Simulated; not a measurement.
Ideal-gas functions of H2NNa, SMILES `[NH2][Na]` at 298.15 K and 1 bar, from a frequency run at PBE0-D4/def2-TZVP.

Molar mass 39.01 g/mol, point group Cs (symmetry number 1), electronic degeneracy 1, moments of inertia 1.32, 44.46, 45.737 u Å². Harmonic wavenumbers (cm⁻¹, unscaled): 84, 374, 513, 1533, 3504, 3586.

Use S(trans) = R[1.5 ln M + 2.5 ln T − 1.1517]; rotational temperatures θ = 24.2544 K / I; S(rot) = R[ln(√π/σ · √(T³/θAθBθC)) + 1.5]; for each mode x = 1.438777 ν̃/T, S = R[x/(eˣ − 1) − ln(1 − e⁻ˣ)] and H = RT x/(eˣ − 1); 1 cm⁻¹ = 0.0119627 kJ/mol; R = 8.31446 J/(mol·K).

**Question.** By hand: the entropy, in J/(mol·K).

**Answer.** Translation 154.5. Rotation: θ = 18.3745, 0.5455, 0.5303 K, giving 81.3. Vibration, mode by mode: 15.88, 4.45, 2.62, 0.04, 0.00, 0.00, in all 23.0. Electronic 0.0. Sum 258.8 J/(mol·K).

**Question.** By hand: H − E and G − E in kJ/mol, counted from the electronic energy.

**Answer.** Zero-point energy ½ × 9594 × 0.0119627 = 57.4; thermal vibration 3.5; translation, rotation and pV give 4 RT = 9.9. H − E = 70.8 kJ/mol, and G − E = 70.8 − 298.15 × 258.8/1000 = -6.4 kJ/mol.

Vibration gives 9 % of the entropy, 15.9 J/(mol·K) of it from the mode under 150 cm⁻¹: soft modes count most, and the harmonic formula is weakest for them.

Wall times of runs on this molecule (4 atoms): PBE0-D4/def2-TZVP relaxation, 5.5 s; PBE0-D4/def2-TZVP vibrational analysis, 9 s. They ran on 2 threads (processor not recorded). The program was a development build.
